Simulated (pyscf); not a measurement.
Homolytic dissociation enthalpies at 298 K of Ge–N, N–Si bonds in 8 gas-phase molecules, in kcal/mol. Structures and frequencies: ωB97X-D3(BJ)/def2-SVP in PySCF. Both columns use the same structures and thermal terms. Rows were drawn at random from the closed-shell molecules with such a bond whose radicals are computed, keep their shape and have no isomer in the data more than 5 kcal/mol lower.

| row | molecule | radicals | PBE/def2-TZVP | ωB97M-D3(BJ)/def2-TZVP |
|---|---|---|---|---|
| 1 | H₂N–Si(NH₂)(NH₂)–NH–Si(Cl)(Cl)–Cl | H₂N–Si•(NH₂)–NH₂ + •HN–Si(Cl)(Cl)–Cl | 112.6 | 127.0 |
| 2 | H₂N–Si(NH₂)(NH₂)–NH–SiH₃ | •HN–Si(NH₂)(NH₂)–NH₂ + SiH₃• | 102.2 | 111.0 |
| 3 | cyclic H₈B₃N₃Si (SMILES [SiH3]N1BNBNB1) | SiH₃• + cyclic H₅B₃N₃ (SMILES B1[N]BNBN1) [doublet] | 102.5 | 113.5 |
| 4 | H₃C–CH₂–N(CH₂–CH₃)–SiH₂–OH | H₃C–CH₂–N•–CH₂–CH₃ + HO–SiH₂• | 85.5 | 96.1 |
| 5 | H₂N–B(NH₂)–NH–SiH₃ | •HN–B(NH₂)–NH₂ + SiH₃• | 101.7 | ? |
| 6 | H₂N–Si(NH₂)(NH₂)–NH–B(Cl)–Cl | H₂N–Si•(NH₂)–NH₂ + •HN–B(Cl)–Cl | 112.9 | 126.9 |
| 7 | H₂N–Ga(NH₂)–NH–GeH₃ | •HN–Ga(NH₂)–NH₂ + GeH₃• | 86.3 | 90.0 |
| 8 | H₂N–Ge(OH)(OH)–OH | NH₂• + HO–Ge•(OH)–OH | 84.9 | 91.1 |

Fit a line that carries the PBE values to the last column and predict row 5.

In the 7 complete rows the last column lies 3.7 to 14.4 kcal/mol from PBE (mean 9.8, median 10.6). Least squares gives y = -15.7 + 1.26·x with residuals of 2.1 kcal/mol (root mean square). For row 5: -15.7 + 1.26 × 101.7 = 112.4 kcal/mol. The computed value is 109.7 kcal/mol, 2.7 under the line. Elements up to Kr have no core potential and no relativistic terms here.
